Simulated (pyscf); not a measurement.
`[F][C]([F])([F])[O][SiH3]` + `[H]` [doublet] → `[F][C]([F])[O][SiH3]` [doublet] + `[FH]` (atom transfer; doublet surface; C–F broken, F–H formed). Single points on ωB97X-D3(BJ)/def2-SVP structures (PySCF, gas phase). Rate constants from transition-state theory, ωB97M-D3(BJ)/def2-TZVP energies (ideal gas, 1 atm, RRHO with modes under 100 cm⁻¹ raised to 100, one conformer, R ln 2 for chiral ones without a mode under 150 cm⁻¹; no tunnelling), k in cm³ molecule⁻¹ s⁻¹.

| T (K) | 1000/T | log10 k |
|---|---|---|
| 298 | 3.354 | -38.59 |
| 600 | 1.667 | -24.44 |
| 900 | 1.111 | ? |
| 1200 | 0.833 | -17.22 |

Q: Fit an Arrhenius line to the three values, give the activation energy, and predict k at 900 K.

A: Least squares gives log10 k = -10.23 − 8.46 × 1000/T, so Ea = 8.46 × ln 10 × 1.987 = 38.7 kcal/mol, against an electronic barrier of 37.3. At 900 K the line gives -19.63; the computed value is -19.66 (ΔG‡ = 57.8 kcal/mol), close to the line. From the product side, O=C(F)–F + SiH₃• + HF lies, by one bond made or cut, 23.1 kcal/mol under this saddle at ωB97M-D3(BJ). One saddle was located; it need not be the lowest between these sides. The angle at the transferred F is 179°.
